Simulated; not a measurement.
Relaxed structures of C2HOS, doublet (PBE0-D4/def2-TZVP; forces vanish, vibrations not checked; lower isomers may exist, and structures with a doubtful reference or unclear bonds are left out; Å). Program: an electronic-structure code. Basis: def2-TZVPP. Cores are frozen in the correlated methods; orbitals are unrestricted.

Question: Rank them by CCSD(T) energy, lowest first, and give each one's height above the lowest. Links in brackets join atoms within 1.22 times the sum of their covalent radii (1.1 for two metals). (Judge from chemistry; the value comes from the calculation.)
A.
C₂HOS ([OH][C][C][S])
```
5
angstrom
O 1.3650 -1.4195 1.2736
C 0.4878 -0.7249 0.6327
C -0.1513 -0.0379 -0.1649
S -1.0691 0.8532 -1.1354
H 1.0059 -1.7370 2.1141
```
B.
C₂HOS ([O][C][CH][S])
```
5
angstrom
O 1.0789 -1.7577 1.1085
C 0.7110 -0.7651 0.6656
C 0.2367 0.3614 0.1228
S -1.1518 0.1223 -0.8120
H 0.7396 1.3060 0.3028
```
C.
C₂HOS ([O][C][C][SH])
```
5
angstrom
O 1.3080 -1.6191 1.2597
C 0.6987 -0.8216 0.6614
C 0.1438 0.1602 0.0489
S -1.1736 0.4807 -0.8727
H -0.9769 1.7998 -1.0973
```

Answer: By the calculation: B (0.000 eV), C (0.856 eV), A (1.414 eV). Heights count from the lowest.

T1 diagnostic: at most 0.026. ⟨S²⟩ of the unrestricted Hartree–Fock references: 0.79 to 0.86 (a pure state has 0.75). The unrestricted reference is spin-contaminated, which hurts MP2 most.

For scale, one of the runs: CCSD(T)/def2-TZVPP, 149 basis functions, launched by `dft run in.yaml --threads 2 --pin off --events-out ev --progress --plain --max-ram 4352MiB`. Hardware: 2 CPU threads of an Intel Xeon Platinum 8259CL, shared host. Wall time 62 s; peak host memory 2.3 GiB.
